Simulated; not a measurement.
Frontier orbitals of `C=C1CC(=O)O1`.

Z-matrix (Å, degrees):
```
C
C 1 1.499
C 1 1.519 2 82.7
H 1 1.090 2 116.5 3 -113.6
H 1 1.090 2 116.6 3 113.6
O 2 1.400 1 93.1 3 -0.0
C 2 1.315 1 140.0 3 -180.0
O 3 1.179 1 139.6 2 180.0
H 7 1.082 2 121.0 1 180.0
H 7 1.081 2 119.9 1 0.0
```

The species carries charge 0 and has multiplicity 1. Geometry: relaxed with PBE0-D4/def2-TZVP. Basis def2-TZVPP.

```tsv
functional	HOMO (eV)	LUMO (eV)	gap (eV)
PBE	-6.42	-1.36	5.06
PBE0	-7.61	-0.21	7.40
CAM-B3LYP	-8.96	0.99	9.95
LC-ωPBE	-10.32	2.27	12.59
ωB97M-V	-9.83	2.05	11.88
HF	-10.27	3.52	13.79
```

From PBE to PBE0 the HOMO moves by −1.19 eV and the LUMO by +1.15 eV, and with ωB97M-V by −3.41 and +3.41 eV, so the gap grows from 5.06 to 11.88 eV with exact exchange. A positive LUMO is unbound and depends on the basis.

LC-ωPBE has ω = 0.4 bohr⁻¹.

Wall times of runs on this molecule (10 atoms): LC-wPBE/def2-TZVPP single point, 2.3 s; PBE0-D4/def2-TZVP vibrational analysis, 2.5 min. They ran on 4 threads of Arm Neoverse V1. The hosts were shared, and the program was a development build.
